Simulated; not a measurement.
Input file:

```yaml
crystal:
  periodic: [false, false, false]
  atoms:
    - {symbol: Al, position_ang: [0.000000, 0.000000, 1.938233]}
    - {symbol: Ga, position_ang: [0.000000, 0.000000, -0.189767]}
    - {symbol: H, position_ang: [0.000000, 0.000000, -1.748467]}
basis:
  gaussian: {orbitals: STO-3G}
magnetization: {spin_polarized: true, initial_magnetization: 3}
correlation: {method: bccd, electrons: outside_noble_gas}
scf: {lower_state_search: off}
```

```sh
$ dft run in.yaml --threads 1 --pin off --events-out ev --progress --plain --max-ram 2393MiB
```

Output:

```
these checks for a lower state are left out or cut short: stability, starts, cluster_reference, orbital_swaps, neighbouring_geometries, increment
280 factors; integrals over basis functions are off by at most 7.9e-5 eV
mean field evaluation 1: about -58239.8256 eV, gradient 1.2e1 eV
mean field evaluation 2: about -58239.8321 eV, gradient 1.2e1 eV
mean field evaluation 4: about -58242.2087 eV, gradient 2.9e0 eV
mean field evaluation 8: about -58242.3414 eV, gradient 1.1e0 eV
mean field evaluation 16: about -58246.5254 eV, gradient 1.7e0 eV
mean field -58246.65270478 eV, -2140.5250059015 hartree, gradient 4.8e-6 eV, S^2 3.781112; 0 other end points of the search recorded, 0 dependent functions left out
19 core orbitals not correlated: weight in the atoms' cores, before any rotation towards them, 0.015 or more for the frozen orbitals, at most 0.011 for the correlated occupied ones
reference -58246.65270478 eV, -2140.5250059015 hartree; 5, 2 occupied and 4, 7 virtual orbitals, 280 factors
second order -0.64435134 eV of doubles, -0.00000000 eV of singles
cycle   1  -0.87046230 eV  change   -2.3e-1 eV  update   5.4e-2
cycle   2  -1.02821941 eV  change   -1.6e-1 eV  update   2.6e-2
cycle   3  -1.03060854 eV  change   -2.4e-3 eV  update   6.5e-3
cycle   4  -1.03514041 eV  change   -4.5e-3 eV  update   2.2e-3
cycle   5  -1.03430982 eV  change    8.3e-4 eV  update   5.0e-4
cycle   6  -1.03426301 eV  change    4.7e-5 eV  update   1.7e-4
cycle   7  -1.03445904 eV  change   -2.0e-4 eV  update   5.2e-5
cycle   8  -1.03440289 eV  change    5.6e-5 eV  update   1.7e-5
cycle   9  -1.03440202 eV  change    8.7e-7 eV  update   4.8e-6
Total energy: -58247.68710680 eV, -2140.5630194744 hartree
Checks for a lower state left out: stability, starts, cluster_reference, orbital_swaps, neighbouring_geometries, increment
```

Ran on 1 thread of Arm Neoverse V2, shared host: 0.39 s wall, 0.07 GiB peak host memory.
